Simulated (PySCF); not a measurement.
Ligand series Mo(CO)5L. Gas-phase values, no solvent. One relaxed conformer stands for each flexible species; it need not be the lowest. Multiplicities are imposed; where one is given, others were not computed. Strings in code marks are SMILES.

The numbers are results of PySCF with PBE-D3(BJ)/def2-TZVP // BP86-D3(BJ)/def2-SVP, not measurements. 

| species | HOMO (eV) | LUMO (eV) |
|---|---|---|
| L = CNH ([Mo(CO)5(CNH)]) | -5.93 | -2.52 |
| L = N2 | -6.33 | -3.13 |
| ligand removed ([Mo(CO)5]) | -6.22 | -4.21 |
| free ligand CS (`[C-]#[S+]`) | -7.41 | -3.44 |
| free ligand CH3CN (`C(C)#N`) | -8.01 | -0.41 |
| free ligand H2S (`S`) | -6.18 | -0.57 |
| free ligand CNCH3 | -7.16 | -0.59 |
| free ligand N(CH3)3 | -4.79 | – |
